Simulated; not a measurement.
**Li2Pt: from a trial structure to a relaxed crystal**

Method: DFT PBE, scalar-relativistic, plane waves, PAW. Cutoff 420 eV, Γ-centred k mesh, Gaussian smearing, no spin polarisation in the final step.

The start puts Li2Pt on the sites of a reported CuCl2 cell (C2/m, No. 12), with Pt in place of Cu, Li in place of Cl, at a guessed volume.

```xyz
3
Lattice="2.9415 -1.4058 0.0000 2.9415 1.4058 0.0000 -2.7845 0.0000 4.9207" Properties=species:S:1:pos:R:3 pbc="T T T"
Li    3.6240    0.0000    1.1288
Li   -0.5256    0.0000    3.7919
Pt    0.0000    0.0000    0.0000
```

Cell and atoms relax at zero pressure; the relaxation can't lower the symmetry of the start. After a coarse first stage the cell is made exact in the group found at 0.06 Å.

Energies over the elements count from the elements' standard structures at the same level, with no empirical corrections.

What does it relax into?

It ends in R-3m (No. 166). Conventional cell: a = 2.794 Å, c = 20.300 Å. Li is coordinated by 3 Pt at 2.61 Å, 6 Li at 2.79 Å and 3 Li at 3.11 Å; Pt is coordinated by 6 Li at 2.61 Å and 6 Pt at 2.79 Å.

```
Li Pt
1.0
     1.39716    0.80665    6.76667
    -1.39716    0.80665    6.76667
     0.00000   -1.61330    6.76667
Li Pt
2 1
Direct
  0.76787 0.76787 0.76787
  0.23213 0.23213 0.23213
  0.00000 0.00000 0.00000
```

What are its volume, energy, density and gap?

The volume per atom is 15.25 Å³, the density is 7.58 g/cm³ and the energy over the elements is -0.40 eV/atom. The gap on the 18×18×8 mesh is 0 eV (a metal).

The final run used a 18×18×8 mesh on its 3-atom cell and 0.10 eV smearing. The k mesh leaves about 4 meV/atom of noise in metals. Spin–orbit coupling is left out. Symmetry constrained the relaxation, so the result can be a saddle point.

Cost: 3 runs of about 3.3 core-minutes in all, on Arm Neoverse V2 (shared hosts).